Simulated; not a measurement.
# NH3 ··· CH2F2

The pair of NH3 (SMILES N, atoms 1–4) and CH2F2 (SMILES FCF, atoms 5–9), both closed shells, in one local arrangement (a lower one may exist), relaxed at PBE0-D4/def2-TZVP:

```xyz
9
angstrom
N 0.0222 -0.0201 -1.8047
H 0.7597 -0.2978 -2.4408
H -0.7934 -0.5752 -2.0347
H -0.2066 0.9435 -2.0176
F -0.1300 1.2562 1.9541
C 0.1096 -0.0381 1.6222
F -0.9744 -0.7729 1.9796
H 0.2447 -0.1075 0.5391
H 0.9682 -0.3882 2.2027
```

Program: an electronic-structure code. Basis: def2-TZVPPD, with def2-QZVPPD for the basis limit. Cores are frozen in the correlated methods. B3LYP uses VWN-RPA correlation. Extrapolation: Hartree–Fock as exp(−7.88 √X), correlation as X^−2.97. Interaction energies count from these two fragments, frozen as in the pair, with the counterpoise correction; negative means bound.

(1) What is the interaction energy by CCSD(T) at an estimated basis limit (MP2 extrapolated from triple and quadruple zeta, plus CCSD(T) − MP2 in triple zeta)? (To be estimated.)

(2) Which atoms make the shortest contact between the fragments?

No T1 diagnostic of these runs exceeds 0.012.

## Answers

(1) The calculation gives: -12.4 kJ/mol. Hartree–Fock alone gives -7.4 kJ/mol at the basis limit. It counts from the two fragments frozen as in the pair.

The same quantity by other methods in triple zeta, and each one's difference from that estimate:
| method | E_int (kJ/mol) | difference |
| --- | --- | --- |
| PBE-D4 | -13.5 | -1.0 |
| revPBE-D4 | -11.2 | 1.2 |
| BLYP-D4 | -11.5 | 0.9 |
| r2SCAN-D4 | -11.2 | 1.3 |
| B97M-V | -11.9 | 0.6 |
| PBE0-D4 | -13.7 | -1.2 |
| B3LYP-D4 | -12.8 | -0.4 |
| HSE06-D4 | -13.7 | -1.2 |
| wB97X-V | -12.4 | 0.0 |
| wB97M-V | -12.2 | 0.2 |
| B2PLYP | -10.5 | 2.0 |
| HF | -7.5 | 5.0 |
| MP2 | -11.1 | 1.3 |
| CCSD | -10.8 | 1.6 |
| CCSD(T) | -11.4 | 1.0 |
Differences are method less estimate.

(2) N1 and H8, 2.36 Å apart.

Basis-set superposition shift (counterpoise-corrected less uncorrected): CCSD(T) 1.7; MP2 1.7; HF 0.3; PBE0-D4 0.5; wB97M-V 0.6 kJ/mol.

For scale, one of the runs: CCSD(T)/def2-TZVPPD, 239 basis functions, launched by `dft run in.yaml --threads 4 --pin off --events-out ev --progress --plain --max-ram 9574MiB`. Time: 2.1 min of wall clock on 4 CPU threads of an Arm Neoverse V1; the host was shared. Peak host memory: 4.9 GiB.
